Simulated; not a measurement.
We consider fcc Ni, described by r²SCAN (plane waves, PAW).

A relaxed, unreconstructed slab of the (100) face has 8 atoms, two equal faces of 6.052 Å² each and an energy of -46760.3789 eV. A bulk cell of 2 atoms with the same orientation and in-plane k mesh has -11690.5799 eV. Energies are extrapolated to zero smearing.

Numerical settings: plane-wave cutoff 500 eV, 22×22×1 k mesh (along the axes of the cell as run), Fermi–Dirac smearing 0.1 eV, spin-polarised with parallel moments, scalar-relativistic PAW data made under PBE.

Worked out: γ = (E_slab − N E_bulk per atom)/2A = [-46760.3789 − 8 × (-11690.5799/2)]/(2 × 6.052) = 0.1603 eV/Å². With 16.022 J/m² per eV/Å² this is 2.57 J/m², or 0.97 eV per surface cell and face.
